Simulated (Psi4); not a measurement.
**B3LYP/def2-QZVPP (density fitting, sweep point 6) run of C2H4B− (SMILES [BH3-]C#C)**

What is the vertical electron affinity of C2H4B− at B3LYP/def2-QZVPP (density fitting, sweep point 6)? 

Program for the calculation: Psi4 1.11.

### 1 The structure to begin with

The species is C2H4B− (7 atoms), meant as a singlet with charge -1. As SMILES, `[BH3-]C#C`. Geometry: relaxed at GFN2-xTB.

Bond lengths: B1–C2 1.574 Å, C2–C3 1.205 Å, B1–H4 1.231 Å, B1–H5 1.231 Å, B1–H6 1.231 Å, C3–H7 1.061 Å. Angles: B1–C2–C3 179.6°, C2–B1–H4 109.5°, C2–B1–H5 109.5°, C2–B1–H6 109.4°, C2–C3–H7 179.9°, H4–B1–H5 109.4°, H4–B1–H6 109.5°, H5–B1–H6 109.5°.

### 2 A single-point energy at B3LYP/def2-QZVPP (density fitting, sweep point 6)

Input file calc.inp:

```
memory 1600 mb

molecule geom {
  -1 1
  B     -0.762590     0.586710    -0.252460
  C      0.441630    -0.346170     0.145280
  C      1.367110    -1.053930     0.452870
  H     -1.743190    -0.103170    -0.531940
  H     -0.449000     1.267510    -1.228590
  H     -1.037060     1.326040     0.692310
  H      2.183100    -1.676990     0.722530
  units angstrom
  symmetry c1
}

set globals {
  basis                def2-QZVPP
  puream               true
  scf_type             df
  dft_radial_points    99
  dft_spherical_points 590
}

energy('b3lyp')
print_variables()
```

Run with:

```sh
$ psi4 -n 1 calc.inp calc.out
```

calc.out, shortened:

```text
[...]
  Running in c1 symmetry.
[...]
  Nuclear repulsion =   51.234109945090509
[...]
  Multiplicity = 1
[...]
  Nalpha       = 11
  Nbeta        = 11
[...]
    Number of basis functions: 291
[...]
   @DF-RKS iter   1:  -102.99188091489232   -4.65441e-01   3.10394e-03 ADIIS/DIIS
[...]
   @DF-RKS iter   8:  -103.49538748497449   -1.69336e-07   4.61821e-07 DIIS
[...]
    Orbital Energies [Eh]
    ---------------------
    Doubly Occupied:
       1A     -9.963660     2A     -9.956311     3A     -6.474089
       4A     -0.543726     5A     -0.361715     6A     -0.302748
       7A     -0.148782     8A     -0.125982     9A     -0.125903
      10A     -0.060105    11A     -0.060096
[...]
  @DF-RKS Final Energy:  -103.49538748497449
   => Energetics <=
    Nuclear Repulsion Energy =             51.2341099450905091
    One-Electron Energy =                -243.5609718169814641
    Two-Electron Energy =                 102.2308627322399843
    DFT Exchange-Correlation Energy =     -13.3993883453234996
    Empirical Dispersion Energy =           0.0000000000000000
    VV10 Nonlocal Energy =                  0.0000000000000000
    Total Energy =                       -103.4953874849744864
[...]
 Multipole Moments:
 ------------------------------------------------------------------------------------
     Multipole            Electronic (a.u.)      Nuclear  (a.u.)        Total (a.u.)
 ------------------------------------------------------------------------------------
 L = 1.  Multiply by 2.5417464519 to convert [e a0] to [Debye]
 Dipole X            :          2.3857319           -1.1312279            1.2545040
 Dipole Y            :         -1.8501995            0.8850202           -0.9651793
 Dipole Z            :          0.7881254           -0.3733886            0.4147368
 Magnitude           :                                                    1.6362634
[...]
```

Wall time 54 s (1 thread of Intel Xeon Platinum 8375C at 2.90GHz (Ice Lake), shared host); peak memory 1.3 GiB.

### 3 Doublet [C2H4B]2−

Input file input.inp:

```
memory 1.6 GB

molecule geom {
  -2 2
  B     -0.762590     0.586710    -0.252460
  C      0.441630    -0.346170     0.145280
  C      1.367110    -1.053930     0.452870
  H     -1.743190    -0.103170    -0.531940
  H     -0.449000     1.267510    -1.228590
  H     -1.037060     1.326040     0.692310
  H      2.183100    -1.676990     0.722530
  symmetry c1
}

set basis def2-QZVPP
set reference uks
set puream true
set scf_type df
set dft_radial_points 99
set dft_spherical_points 590
set maxiter 100

energy('b3lyp')
```

Run with:

```sh
$ psi4 -i input.inp -o input.out -n 1
```

input.out, shortened:

```text
[...]
  Running in c1 symmetry.
[...]
  Nuclear repulsion =   51.234109945090509
[...]
  Multiplicity = 2
[...]
  Nalpha       = 12
  Nbeta        = 11
[...]
    Number of basis functions: 291
[...]
   @DF-UKS iter   1:  -102.30204978232005    2.24391e-01   4.00368e-03 ADIIS/DIIS
[...]
   @DF-UKS iter  13:  -103.27511111754634   -6.30696e-07   5.53969e-07 DIIS
[...]
   @S^2 Observed:                7.503261184E-01
[...]
    Orbital Energies [Eh]
    ---------------------
    Alpha Occupied:
       1A     -9.802434     2A     -9.794534     3A     -6.344624
       4A     -0.383905     5A     -0.204492     6A     -0.151104
       7A     -0.010898     8A      0.012501     9A      0.012564
      10A      0.089368    11A      0.089402    12A      0.266169
    Alpha Virtual:
      13A      0.293964    14A      0.318228    15A      0.318282
      16A      0.336091    17A      0.367631    18A      0.367781
      19A      0.398187    20A      0.410604    21A      0.410880
      22A      0.464828    23A      0.464848    24A      0.480727
      25A      0.540172    26A      0.540220    27A      0.561213
[...]
  @DF-UKS Final Energy:  -103.27511111754634
   => Energetics <=
    Nuclear Repulsion Energy =             51.2341099450905091
    One-Electron Energy =                -246.6018663458253855
    Two-Electron Energy =                 105.5848391526188408
    DFT Exchange-Correlation Energy =     -13.4921938694303023
    Empirical Dispersion Energy =           0.0000000000000000
    VV10 Nonlocal Energy =                  0.0000000000000000
    Total Energy =                       -103.2751111175463450
[...]
 Multipole Moments:
 ------------------------------------------------------------------------------------
     Multipole            Electronic (a.u.)      Nuclear  (a.u.)        Total (a.u.)
 ------------------------------------------------------------------------------------
 L = 1.  Multiply by 2.5417464519 to convert [e a0] to [Debye]
 Dipole X            :          0.4805211           -1.1312279           -0.6507068
 Dipole Y            :         -0.3961604            0.8850202            0.4888598
 Dipole Z            :          0.1547400           -0.3733886           -0.2186486
 Magnitude           :                                                    0.8427398
[...]
```

Wall time 2.4 min (1 thread of Intel Xeon Platinum 8375C at 2.90GHz (Ice Lake), shared host); peak memory 1.3 GiB.

### 4 Summary of results

At B3LYP/def2-QZVPP (density fitting, sweep point 6):

| quantity | value |
| --- | --- |
| singlet C2H4B−: total energy | -103.49539 Eh |
| singlet C2H4B−: HOMO energy | -1.64 eV |
| singlet C2H4B−: LUMO energy | 4.80 eV |
| singlet C2H4B−: HOMO–LUMO gap (to an unbound level, set by the basis) | 6.44 eV |
| doublet [C2H4B]2−: total energy | -103.27511 Eh |
| doublet [C2H4B]2−: HOMO energy (highest over α and β) | 7.24 eV |
| doublet [C2H4B]2−: LUMO energy (lowest over α and β) | 8.00 eV |
| doublet [C2H4B]2−: ⟨S²⟩ | 0.750 |
| vertical electron affinity (to the doublet dianion) | -5.994 eV |

In words: The dianion lies 5.99 eV (138 kcal/mol) above the anion: the electron isn't bound at this level, and such a value depends on the basis. Without diffuse functions anions come out too high. The HOMO (doublet [C2H4B]2−) lies at positive energy, 7.24 eV; only total energies tell whether the electron is bound.
